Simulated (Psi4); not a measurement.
# M06-2X/aug-cc-pVQZ (density fitting, sweep point 3) run of Li2 (lithium dimer)

Aim: the vertical ionisation energy of Li2 (lithium dimer) at M06-2X/aug-cc-pVQZ (density fitting, sweep point 3), from 2 runs. The job is set up through a Python script.

The calculation is run with Psi4 1.11.

## (1) The structure to begin with

The species is Li2 (2 atoms), typed as a singlet with charge 0. SMILES: `[Li][Li]`. Geometry: the measured bond length.

Bond lengths: Li1–Li2 2.673 Å.

## (2) A single-point energy at M06-2X/aug-cc-pVQZ (density fitting, sweep point 3)

File job.py:

```python
import psi4

psi4.set_memory('1600 MB')
psi4.set_num_threads(1)
psi4.core.set_output_file('li2.out', False)

molecule = psi4.geometry("""
0 1
Li     0.000000     0.000000     0.000000
Li     0.000000     0.000000     2.672900
symmetry c1
""")

psi4.set_options({
    'reference': 'rks',
    'puream': True,
    'scf_type': 'df',
    'dft_radial_points': 99,
    'dft_spherical_points': 590,
})

energy_value, wavefunction = psi4.energy('m06-2x/aug-cc-pVQZ', molecule=molecule, return_wfn=True)
print('E =', round(energy_value, 9))
for k, v in sorted(psi4.core.scalar_variables().items()):
    print(f'{k:45s} {v:18.10f}')
```

Command:

```sh
$ python job.py
```

li2.out:

```text
=> Loading Basis Set <=

    Name: AUG-CC-PVQZ
    Role: ORBITAL
    Keyword: BASIS

         ---------------------------------------------------------
                                   SCF
                              RKS Reference
                        1 Threads,   1525 MiB Core
         ---------------------------------------------------------

  ==> Geometry <==

    Molecular point group: c1
    Full point group: D_inf_h

    Geometry (in Angstrom), charge = 0, multiplicity = 1:

       Center              X                  Y                   Z               Mass
    ------------   -----------------  -----------------  -----------------  -----------------
         LI           0.000000000000     0.000000000000    -1.336450000000     7.016003436600
         LI           0.000000000000     0.000000000000     1.336450000000     7.016003436600

  Running in c1 symmetry.

  Rotational constants: A = ************  B =      0.67262  C =      0.67262 [cm^-1]
  Rotational constants: A = ************  B =  20164.70997  C =  20164.70997 [MHz]
  Nuclear repulsion =    1.781808109555165

  Charge       = 0
  Multiplicity = 1
  Electrons    = 6
  Nalpha       = 3
  Nbeta        = 3

  ==> Algorithm <==

  SCF Algorithm Type is DF.
  DIIS enabled.
[... 64 lines left out ...]
    Weights Tolerance      =       1.00E-15
[... 54 lines left out ...]
                           Total Energy        Delta E     RMS |[F,P]|
[... 1 line left out ...]
   @DF-RKS iter SAD:   -14.80104644505724   -1.48010e+01   0.00000e+00
   @DF-RKS iter   1:   -14.97537485629014   -1.74328e-01   6.42610e-04 DIIS/ADIIS
   @DF-RKS iter   2:   -15.00027470512133   -2.48998e-02   1.87057e-04 DIIS/ADIIS
   @DF-RKS iter   3:   -15.00082924571427   -5.54541e-04   4.24505e-05 DIIS
   @DF-RKS iter   4:   -15.00089658260073   -6.73369e-05   8.33393e-06 DIIS
   @DF-RKS iter   5:   -15.00090104301656   -4.46042e-06   2.45210e-06 DIIS
   @DF-RKS iter   6:   -15.00090173191315   -6.88897e-07   5.50850e-07 DIIS
  Energy and wave function converged.
[... 21 lines left out ...]

    Final Occupation by Irrep:
              A
    DOCC [     3 ]
    NA   [     3 ]
    NB   [     3 ]

  @DF-RKS Final Energy:   -15.00090173191315

   => Energetics <=

    Nuclear Repulsion Energy =              1.7818081095551650
    One-Electron Energy =                 -23.1573158087071391
    Two-Electron Energy =                   8.1425023731364341
    DFT Exchange-Correlation Energy =      -1.7678964058976101
    Empirical Dispersion Energy =           0.0000000000000000
    VV10 Nonlocal Energy =                  0.0000000000000000
    Total Energy =                        -15.0009017319131495

Computation Completed

Properties will be evaluated at   0.000000,   0.000000,   0.000000 [a0]

Properties computed using the SCF density matrix

 Multipole Moments:

 ------------------------------------------------------------------------------------
     Multipole            Electronic (a.u.)      Nuclear  (a.u.)        Total (a.u.)
 ------------------------------------------------------------------------------------

 L = 1.  Multiply by 2.5417464519 to convert [e a0] to [Debye]
 Dipole X            :         -0.0000000            0.0000000           -0.0000000
 Dipole Y            :         -0.0000000            0.0000000           -0.0000000
 Dipole Z            :          0.0000000            0.0000000            0.0000000
 Magnitude           :                                                    0.0000000

 ------------------------------------------------------------------------------------

	total time  =         22 seconds =       0.37 minutes
```

On the terminal:

```text
E = -15.000901732
CURRENT ENERGY                                    -15.0009017319
CURRENT REFERENCE ENERGY                          -15.0009017319
DD SOLVATION ENERGY                                 0.0000000000
DFT FUNCTIONAL TOTAL ENERGY                       -15.0009017319
DFT TOTAL ENERGY                                  -15.0009017319
DFT VV10 ENERGY                                     0.0000000000
DFT XC ENERGY                                      -1.7678964059
GRID ELECTRONS ALPHA                                3.0000000040
GRID ELECTRONS BETA                                 3.0000000040
GRID ELECTRONS TOTAL                                6.0000000080
NUCLEAR REPULSION ENERGY                            1.7818081096
ONE-ELECTRON ENERGY                               -23.1573158087
PCM POLARIZATION ENERGY                             0.0000000000
PE ENERGY                                           0.0000000000
SCF ITERATION ENERGY                              -15.0009017319
SCF ITERATIONS                                      6.0000000000
SCF TOTAL ENERGY                                  -15.0009017319
TWO-ELECTRON ENERGY                                 8.1425023731
XC GRID RADIAL POINTS                              99.0000000000
XC GRID SPHERICAL POINTS                          590.0000000000
XC GRID TOTAL POINTS                           115314.0000000000
```

It took 23 s on 1 thread of Intel Xeon Platinum 8259CL at 2.50GHz (Skylake/Cascade Lake), shared host; peak memory 0.94 GiB.

## (3) The doublet cation

File job.py:

```python
import psi4

psi4.set_memory(1600000000)
psi4.set_num_threads(1)
psi4.set_output_file('output.dat', False)

m = psi4.geometry("""
1 2
Li     0.000000     0.000000     0.000000
Li     0.000000     0.000000     2.672900
units angstrom
symmetry c1
""")

psi4.set_options({
    'basis': 'aug-cc-pVQZ',
    'reference': 'uks',
    'puream': True,
    'scf_type': 'df',
    'dft_radial_points': 99,
    'dft_spherical_points': 590,
    'maxiter': 150,
})

e = psi4.energy('M06-2X')
print('E =', round(e, 9))
for k, v in sorted(psi4.core.scalar_variables().items()):
    print(f'{k:45s} {v:18.10f}')
```

Command:

```sh
$ python job.py
```

output.dat:

```text
Psi4 1.11 release

   => Loading Basis Set <=

    Name: AUG-CC-PVQZ
    Role: ORBITAL
    Keyword: BASIS

         ---------------------------------------------------------
                                   SCF
                              UKS Reference
                        1 Threads,   1525 MiB Core
         ---------------------------------------------------------

  ==> Geometry <==

    Molecular point group: c1
    Full point group: D_inf_h

    Geometry (in Angstrom), charge = 1, multiplicity = 2:

       Center              X                  Y                   Z               Mass
    ------------   -----------------  -----------------  -----------------  -----------------
         LI           0.000000000000     0.000000000000    -1.336450000000     7.016003436600
         LI           0.000000000000     0.000000000000     1.336450000000     7.016003436600

  Running in c1 symmetry.

  Rotational constants: A = ************  B =      0.67262  C =      0.67262 [cm^-1]
  Rotational constants: A = ************  B =  20164.70997  C =  20164.70997 [MHz]
  Nuclear repulsion =    1.781808109555165

  Charge       = 1
  Multiplicity = 2
  Electrons    = 5
  Nalpha       = 3
  Nbeta        = 2

  ==> Algorithm <==

[... 66 lines left out ...]
    Weights Tolerance      =       1.00E-15
[... 56 lines left out ...]
   @DF-UKS iter SAD:   -14.80104644505724   -1.48010e+01   0.00000e+00
[... 1 line left out ...]
   @DF-UKS iter   2:   -14.80045984720855   -2.44236e-03   8.60230e-05 DIIS
[... 1 line left out ...]
   @DF-UKS iter   4:   -14.80080709322762   -3.28628e-05   5.96131e-06 DIIS
[... 1 line left out ...]
   @DF-UKS iter   6:   -14.80080912204095   -7.06108e-08   1.29614e-07 DIIS
[... 9 lines left out ...]
   @Spin Contamination Metric:   8.909472162E-05
[... 1 line left out ...]
   @S^2 Observed:                7.500890947E-01
[... 1 line left out ...]
   @S   Observed:                5.000000000E-01
[... 29 lines left out ...]
    Final Occupation by Irrep:
              A
    DOCC [     2 ]
    SOCC [     1 ]
    NA   [     3 ]
    NB   [     2 ]

  @DF-UKS Final Energy:   -14.80080912204095

   => Energetics <=

    Nuclear Repulsion Energy =              1.7818081095551650
    One-Electron Energy =                 -21.8453866281323599
    Two-Electron Energy =                   6.9506699706217070
    DFT Exchange-Correlation Energy =      -1.6879005740854625
    Empirical Dispersion Energy =           0.0000000000000000
    VV10 Nonlocal Energy =                  0.0000000000000000
    Total Energy =                        -14.8008091220409508

  UHF NO Occupations:
  HONO-2 :    1  A 1.9999874
  HONO-1 :    2  A 1.9999680
  HONO-0 :    3  A 1.0000000
  LUNO+0 :    4  A 0.0000320
  LUNO+1 :    5  A 0.0000126
  LUNO+2 :    6  A 0.0000000
  LUNO+3 :    7  A 0.0000000

Computation Completed

Properties will be evaluated at   0.000000,   0.000000,   0.000000 [a0]

Properties computed using the SCF density matrix

 Multipole Moments:

 ------------------------------------------------------------------------------------
     Multipole            Electronic (a.u.)      Nuclear  (a.u.)        Total (a.u.)
 ------------------------------------------------------------------------------------

 L = 1.  Multiply by 2.5417464519 to convert [e a0] to [Debye]
 Dipole X            :         -0.0000000            0.0000000           -0.0000000
 Dipole Y            :         -0.0000000            0.0000000           -0.0000000
 Dipole Z            :          0.0000000            0.0000000            0.0000000
 Magnitude           :                                                    0.0000000

 ------------------------------------------------------------------------------------

	total time  =         29 seconds =       0.48 minutes
```

Standard output:

```text
E = -14.800809122
CURRENT ENERGY                                    -14.8008091220
CURRENT REFERENCE ENERGY                          -14.8008091220
DD SOLVATION ENERGY                                 0.0000000000
DFT FUNCTIONAL TOTAL ENERGY                       -14.8008091220
DFT TOTAL ENERGY                                  -14.8008091220
DFT VV10 ENERGY                                     0.0000000000
DFT XC ENERGY                                      -1.6879005741
GRID ELECTRONS ALPHA                                3.0000000037
GRID ELECTRONS BETA                                 2.0000000044
GRID ELECTRONS TOTAL                                5.0000000081
NUCLEAR REPULSION ENERGY                            1.7818081096
ONE-ELECTRON ENERGY                               -21.8453866281
PCM POLARIZATION ENERGY                             0.0000000000
PE ENERGY                                           0.0000000000
SCF ITERATION ENERGY                              -14.8008091220
SCF ITERATIONS                                      6.0000000000
SCF TOTAL ENERGY                                  -14.8008091220
TWO-ELECTRON ENERGY                                 6.9506699706
XC GRID RADIAL POINTS                              99.0000000000
XC GRID SPHERICAL POINTS                          590.0000000000
XC GRID TOTAL POINTS                           115314.0000000000
```

Wall time 31 s (1 thread of Intel Xeon Platinum 8259CL at 2.50GHz (Skylake/Cascade Lake), shared host); peak memory 0.94 GiB.

## (4) What came out

At M06-2X/aug-cc-pVQZ (density fitting, sweep point 3):

```
                                          quantity         value
                         singlet Li2: total energy  -15.00090 Eh
                        singlet Li2: dipole moment        0.00 D
                          singlet Li2: HOMO energy      -4.30 eV
                          singlet Li2: LUMO energy      -0.90 eV
                        singlet Li2: HOMO–LUMO gap       3.40 eV
                      doublet cation: total energy  -14.80081 Eh
doublet cation: HOMO energy (highest over α and β)     -10.20 eV
 doublet cation: LUMO energy (lowest over α and β)      -4.37 eV
                              doublet cation: ⟨S²⟩         0.750
vertical ionisation energy (to the doublet cation)      5.445 eV
```

In words: The vertical ionisation energy comes to 5.44 eV (126 kcal/mol). The negative HOMO energy of the first species, 4.30 eV, lies 1.15 eV below that difference.
